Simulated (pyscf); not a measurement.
Optimised with ωB97X-D3(BJ)/def2-SVP in PySCF. MP2 and CC: frozen core, UHF for open shells. ΔMP2 is the change of the MP2 total energy from the triple- to the quadruple-zeta basis.

Problem. PBE/def2-TZVP puts the barrier of `[CH3][Ga]=[O]` + `[OH2]` -> `[CH3][Ga]([OH])[OH]` (addition across a multiple bond or ene-type step; singlet surface; H–O broken, Ga–O, H–O formed) at -54.4 kJ/mol and the reaction energy at -217.4 kJ/mol, from the separated reactants. What do M06-2X/def2-TZVP, ωB97M-D3(BJ)/def2-TZVP, CCSD(T)/def2-TZVPP + ΔMP2(QZVPP) give on the same structures?

Solution. M06-2X: ΔE‡ = -74.1 kJ/mol, ΔE = -287.0 kJ/mol; ωB97M-D3(BJ): ΔE‡ = -55.7 kJ/mol, ΔE = -254.8 kJ/mol; CCSD(T): ΔE‡ = -46.4 kJ/mol, ΔE = -246.9 kJ/mol. PBE's barrier lies among them. Its reaction energy lies over all of them, by 29.5 to 69.6 kJ/mol. On the reactant side the descent ends in an adduct with a Ga–O contact, 63.1 kJ/mol under the separated species and 4.7 kJ/mol under the saddle at ωB97X-D3(BJ)/def2-TZVP. At PBE, M06-2X, ωB97M-D3(BJ) and CCSD(T) the saddle geometry lies under the separated reactants, which points to a path from their complex (located at ωB97X-D3(BJ) alone). All four are single points on the ωB97X-D3(BJ)/def2-SVP saddle; each level's own saddle, if it has one, may lie elsewhere. What is counted as formed (Ga–O) is already present as a longer contact in the reactant adduct; forming that adduct is a step of its own. At ωB97X-D3(BJ)/def2-TZVP the barrier from the zero used here is -58.4 kJ/mol. One saddle was located; it need not be the lowest between these sides. The CCSD(T) − MP2 part came from the unnamed code, without density fitting, on the same reference. The frozen core leaves the outer d or s,p core shells of the metals and heavy elements correlated in the MP2 and CC values, and def2-TZVPP describes them poorly, which can shift differences by a few kcal/mol. Elements up to Kr have no core potential and no relativistic terms here.
